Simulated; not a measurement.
Input file:

```yaml
crystal:
  periodic: [false, false, false]
  atoms:
    - {symbol: Mo, position_ang: [0.000000, 0.000000, 0.000000]}
    - {symbol: C, position_ang: [0.000000, 0.000000, 2.697000]}
basis:
  gaussian: {orbitals: def2-SVP}
magnetization: {spin_polarized: false, initial_magnetization: 3}
correlation: {method: mp2, electrons: outside_noble_gas}
```

```sh
$ dft run in.yaml --threads 1 --pin off --events-out ev --progress --plain --max-ram 2393MiB
```

(1) One thing in this input was set wrong on purpose, beside settings that are merely unusual. What is the gravest fault, and what does the program do?

## Answers

(1) Multiplicity of wrong parity. How the run ends: refused.
```
Error: a molecule whose nuclei and cores have a total charge of 20 cannot have a net charge of 0 together with 3 unpaired electrons
```

The MP2/def2-SVP run behind this (2 atoms in its input) lasted 0.03 s of wall time on one thread of Arm Neoverse V1. The host was shared with other jobs. The program was a development build.
